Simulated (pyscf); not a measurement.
Four-centre exchange: F–GeH: [singlet] + NH₃ → H₂N–GeH: [singlet] + HF

Gas phase, singlet surface, charge 0. Bonds broken: Ge1–F2, N4–H5. Bonds formed: Ge1–N4, F2–H5. Structures and frequencies: ωB97X-D3(BJ)/def2-SVP in PySCF. Correlated levels are frozen-core, on RHF or UHF. ΔMP2 is the change of the MP2 total energy from the triple- to the quadruple-zeta basis.

Transition state (Å):

```xyz
7

Ge    -1.0973     0.9221     0.0772
F      0.7558     0.2671    -1.6989
H      0.2833     0.8501     0.8932
N     -1.4248    -0.8516     0.3385
H      1.0781    -0.2502    -0.9996
H     -0.8621    -1.5010     0.8778
H     -2.2663    -1.2909    -0.0211
```

One imaginary mode, 254i cm⁻¹; descent along it reached the two sides named, in the forms told below.

```csv
bond,change,reactant side (Å),saddle,product side
Ge1–F2,breaks,1.820,2.6,2.7
N4–H5,breaks,1.032,2.9,3.2
Ge1–N4,forms,2.167,1.822,1.812
F2–H5,forms,1.792,0.928,0.934
```

Electronic energies relative to the separated reactants (eV):

```
level                             barrier  reaction energy  reverse barrier
--------------------------------  -------  ---------------  ---------------
ωB97X-D3(BJ)/def2-TZVP               0.15            +0.30            -0.14
PBE/def2-TZVP                        0.19            +0.31            -0.12
r²SCAN/def2-TZVP                     0.15            +0.29            -0.14
B3LYP-D3(BJ)/def2-TZVP               0.21            +0.33            -0.12
PBE0-D3(BJ)/def2-TZVP                0.12            +0.25            -0.13
M06-2X/def2-TZVP                     0.15            +0.31            -0.16
ωB97M-D3(BJ)/def2-TZVP               0.20            +0.33            -0.14
HF/def2-TZVP                         0.46            +0.42             0.03
MP2/def2-QZVPP                       0.09            +0.15            -0.06
CCSD/def2-TZVPP                      0.18            +0.23            -0.04
CCSD(T)/def2-TZVPP                   0.14            +0.20            -0.06
CCSD(T)/def2-TZVPP + ΔMP2(QZVPP)     0.14            +0.20            -0.05
```

With CCSD(T)/def2-TZVPP + ΔMP2(QZVPP) energies and thermal terms (ideal gas, 1 atm, RRHO with modes under 100 cm⁻¹ raised to 100, one conformer, R ln 2 for chiral ones without a mode under 150 cm⁻¹), in eV:

```
T (K)   ΔH‡   ΔG‡     ΔH     ΔG
-----  ----  ----  -----  -----
298    0.15  0.55  +0.19  +0.23
600    0.19  0.94  +0.22  +0.26
900    0.22  1.31  +0.24  +0.27
1200   0.25  1.67  +0.26  +0.28
```

On the reactant side the descent ends in an adduct with a Ge–N contact (not fully relaxed), 0.96 eV under the separated species and 1.11 eV under the saddle at ωB97X-D3(BJ)/def2-TZVP. On the product side the descent ends in a complex, 0.18 eV under the separated species and 0.04 eV under the saddle at ωB97X-D3(BJ)/def2-TZVP. At ωB97X-D3(BJ), PBE, r²SCAN, B3LYP-D3(BJ), PBE0-D3(BJ), M06-2X, ωB97M-D3(BJ), MP2, CCSD, CCSD(T), CCSD(T) the saddle lies under the separated products, which points to a path from their complex (located at ωB97X-D3(BJ) alone), and parting the products costs more than the saddle. What is counted as formed (Ge–N) is already present as a longer contact in the reactant adduct; forming that adduct is a step of its own. One saddle was located; it need not be the lowest between these sides. The CCSD(T) − MP2 part came from the unnamed code, without density fitting, on the same reference. The frozen core leaves the outer d or s,p core shells of the metals and heavy elements correlated in the MP2 and CC values, and def2-TZVPP describes them poorly, which can shift differences by a few kcal/mol. Elements up to Kr have no core potential and no relativistic terms here.
